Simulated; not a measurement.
Energy of B (space group No. 194) less that of α-phase B, by level of theory

The No. 194 phase is hypothetical: boron started as hcp, with two atoms per cell, which relaxed into flat triangular sheets stacked far apart (a = 1.71 Å; c = 8.96 Å under PBE, 7.00 Å under PBEsol, 6.76 Å under PBE-D3(BJ) and 7.52 Å under r²SCAN). No measured value is used here.

| level (code) | value (meV/atom) |
|---|---|
| PBE | 709 |
| PBEsol | 737 |
| PBE-D3(BJ) | 762 |
| r²SCAN | [?] |

Task: Fill in the missing entries.

Result: 
- r²SCAN, value (meV/atom): 752

Each level is taken at its own relaxed cell. The program's density-functional and Hartree–Fock values are scalar-relativistic unless marked +SOC, with PAW data made under PBE.
